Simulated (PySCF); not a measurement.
Choosing a molecule for a target property.

All species are isolated and taken at one optimised geometry, non-relativistic unless stated; the electronic structure was computed with PySCF and density fitting.

The conformers computed, where there is a choice (atom-mapped SMILES and torsion angles):
- `[CH:1]#[C:2][c:3]1[cH:4][cH:5][n:6][n:7]1[CH2:8][CH:9]=[CH2:10]`: N6–N7–C8–C9 -91°, N7–C8–C9–C10 -125°
- `[CH2:1]=[N:2][Si@H:3]([OH:4])[N:5]([CH3:6])[CH3:7]`: C1–N2–Si3–O4 -121°, N2–Si3–N5–C6 -50°, H–O4–Si3–N2 -47°
- `[CH:1]#[C:2][c:3]1[cH:4][n:5][n:6][cH:7][c:8]1[CH2:9][CH3:10]`: C7–C8–C9–C10 95°
- `[F:1][C:2]([F:3])([F:4])[CH2:5][O:6][SiH:7]1[CH:8]=[CH:9][CH:10]=[CH:11]1`: F1–C2–C5–O6 -44°, C2–C5–O6–Si7 -55°, C5–O6–Si7–C8 -43°
- `[CH3:1][CH2:2]/[C:3]([C:4](=[O:5])[Cl:6])=[C:7](\[CH3:8])[SiH3:9]`: C1–C2–C3–C4 86°, C2–C3–C4–O5 180°

Question: Wanted: HOMO energy between -7 eV and -6.6 eV (PBE0/pcSseg-1) and smallest rotational constant below 2 GHz (GFN2-xTB), at GFN2-xTB geometries. Which candidate meets both?
A. `C=C1C[C@@H](C#N)/C1=C/Cl`
B. `c1cnccn1`
C. `C#Cc1ccnn1CC=C`
D. `C=N[Si@H](O)N(C)C`

Answer: C. Computed values:
```
                 species  HOMO energy  smallest rotational constant
                c1cnccn1     -7.26 eV                     3.129 GHz
C=C1C[C@@H](C#N)/C1=C/Cl     -7.14 eV                     0.713 GHz
          C#Cc1ccnn1CC=C     -6.85 eV                     0.822 GHz
       C=N[Si@H](O)N(C)C     -6.26 eV                     1.201 GHz
```

Question: Wanted: HOMO–LUMO gap above 5.6 eV (PBE0/pcSseg-1) and dipole moment below 3 D (PBE0/pcSseg-1), at GFN2-xTB geometries. Which candidate meets both?
A. `C#Cc1ccnn1CC=C`
B. `C#Cc1cnncc1CC`
C. `C=N[Si@H](O)N(C)C`
D. `C1[C@H](/C(=C/Cl)C1=C)C#N`
E. `FC(F)(F)CO[SiH]1C=CC=C1`
F. `CC/C(C(=O)Cl)=C(\C)[SiH3]`

Answer: A. Computed values:
```
                  species  HOMO–LUMO gap  dipole moment
            C#Cc1cnncc1CC        4.75 eV         4.78 D
  FC(F)(F)CO[SiH]1C=CC=C1        4.89 eV         1.31 D
C1[C@H](/C(=C/Cl)C1=C)C#N        5.33 eV         3.63 D
        C=N[Si@H](O)N(C)C        5.45 eV         1.48 D
CC/C(C(=O)Cl)=C(\C)[SiH3]        5.70 eV         3.40 D
           C#Cc1ccnn1CC=C        6.16 eV         1.80 D
```

Timing: 7 timed runs behind this (PBE0/pcSseg-1 NMR shielding; inputs of 10 to 20 atoms) needed 8.2 s to 1.8 min of wall time each (median 41 s), on one thread of Arm Neoverse N1 or Arm Neoverse V2 (where recorded). Some hosts were shared with other jobs.
